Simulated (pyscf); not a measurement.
Single points on ωB97X-D3(BJ)/def2-SVP structures (PySCF, gas phase).

Problem. For the elementary gas-phase step HCl + HO–SiH₂–Zn–Cl → Cl–Zn–Cl + HO–SiH₃ (singlet surface; Cl–H, Si–Zn broken, Cl–Zn, H–Si formed), what barrier and reaction energy does ωB97M-D3(BJ)/def2-TZVP give, measured from the separated reactants?

Solution. ΔE‡ = 1.09 eV, ΔE = -1.01 eV. Zero-point energy shifts the barrier by -0.03 eV. It is a four-centre exchange, with an imaginary mode of 468i cm⁻¹. On the reactant side the descent ends in a complex, 0.22 eV under the separated species and 1.19 eV under the saddle at ωB97X-D3(BJ)/def2-TZVP. On the product side the descent ends in an adduct with a O–Zn contact (not fully relaxed), 0.76 eV under the separated species and 2.73 eV under the saddle at ωB97X-D3(BJ)/def2-TZVP. At ωB97X-D3(BJ)/def2-TZVP the barrier from the zero used here is 0.97 eV. HO–SiH₂–Zn–Cl lies 0.24 eV over its isomer H₃Si–O–Zn–Cl (electronic energy, ωB97M-D3(BJ)/def2-TZVP). This is the saddle that the search found; another between the same sides may lie lower. Elements up to Kr have no core potential and no relativistic terms here.
